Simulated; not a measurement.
**Energy of Ge in a hypothetical omega structure (space group No. 191, three atoms per cell) less that of diamond-structure Ge, by level of theory**

No measured value is used here.

```csv
level (code),value (meV/atom)
PBE,329
PBEsol,267
PBE-D3(BJ),?
```

**Question.** What belongs in the gaps?

**Answer.** 
- PBE-D3(BJ), value (meV/atom): 264

PBE-D3(BJ): a distance lies near a switch of the dispersion term, which can move the cell. Each level is taken at its own relaxed cell. The program's density-functional and Hartree–Fock values are scalar-relativistic unless marked +SOC, with PAW data made under PBE.
